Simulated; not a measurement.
Program: an electronic-structure code.

input.yaml

```yaml
crystal:
  periodic: [false, false, false]
  atoms:
    - { symbol: O, position_ang: [-1.422556, -0.70725, -0.705228] }
    - { symbol: B, position_ang: [-0.378561, 0.169508, -0.636853] }
    - { symbol: Al, position_ang: [0.995431, 0.027029, 1.010241] }
    - { symbol: H, position_ang: [-1.985799, -0.56186, -1.489965] }
    - { symbol: H, position_ang: [-0.263149, 1.012694, -1.529924] }
    - { symbol: H, position_ang: [0.770854, 0.841813, 2.38268] }
    - { symbol: H, position_ang: [2.344981, -0.849934, 0.92335] }
basis:
  gaussian: { orbitals: def2-SVP }
hamiltonian:
  xc: pbe
  dispersion: d4
neb:
  order_check: false
  images: 9
  f_tol: 0.05
  max_iterations: 8
  optimiser: fire
  climbing: true
  final_atoms:
    - { symbol: O, position_ang: [-1.422556, -0.70725, -0.705228] }
    - { symbol: B, position_ang: [-0.378561, 0.169508, -0.636853] }
    - { symbol: Al, position_ang: [0.995431, 0.027029, 1.010241] }
    - { symbol: H, position_ang: [-1.985799, -0.56186, -1.489965] }
    - { symbol: H, position_ang: [-0.263149, 1.012694, -1.529924] }
    - { symbol: H, position_ang: [0.770854, 0.841813, 2.38268] }
    - { symbol: H, position_ang: [2.344981, -0.849934, 0.92335] }
  initial_path: idpp
```

Run as:

```bash
$ dft run input.yaml --threads 1 --pin off --max-ram 2048MiB --backend cpu --events-out ev --progress --plain --runs-dir out
```

**Question.** Does this input run?

**Answer.** The program refused the input.

```
Error: invalid value for `neb.final_atoms`: is identical to crystal.atoms — the two endpoints must differ for a path to exist
```

Time and hardware: the PBE-D4/def2-SVP path search behind this (7 atoms in its input) lasted 0.03 s of wall time on one thread of Arm Neoverse N1. The host was shared, so the time is rough. The program was a development build.
